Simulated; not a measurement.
Pulling on the O1–Cl2 bond in ClHO (SMILES OCl) (multiplicity 1 held, fragments rigid). Energies count from the point at 1.702 Å.
Geometry at that point (charge 0, multiplicity 1):
```xyz
3

O     -1.0173     0.4304     0.0000
Cl     0.5707    -0.1808     0.0000
H     -1.5635    -0.3694     0.0000
```

Signs of static correlation in cc-pV(T+d)Z, from runs.

```csv
R (Å),T1 of restricted CCSD,⟨S²⟩ of UHF,largest double amplitude of restricted CCSD
1.361,0.009,0.000,0.038
1.531,0.009,0.000,0.036
1.702,0.010,0.000,0.063
1.872,0.012,0.288,0.125
2.042,0.014,?,0.184
2.297,0.021,0.885,0.188
2.552,0.029,0.965,?
2.978,0.042,1.009,0.548
3.403,0.050,1.016,0.660
3.914,0.054,1.016,0.738
4.594,0.054,1.016,0.784
5.445,0.053,1.016,0.804
```

Fill in the missing entries.


- 2.042, ⟨S²⟩ of UHF: 0.666
- 2.552, largest double amplitude of restricted CCSD: 0.393

Doubts at one or more of the structures used: a restricted determinant that unrestricted orbitals would lower (R-CCSD(T)/cc-pV(T+d)Z); other coupled-cluster roots lie near (R-CCSD(T)/cc-pV(T+d)Z); T1 above 0.05 (R-CCSD(T)/cc-pV(T+d)Z, U-CCSD(T)/cc-pV(T+d)Z); a spin-contaminated determinant (U-CCSD(T)/cc-pV(T+d)Z); the program's own flag: other amplitudes (U-CCSD(T)/cc-pV(T+d)Z).
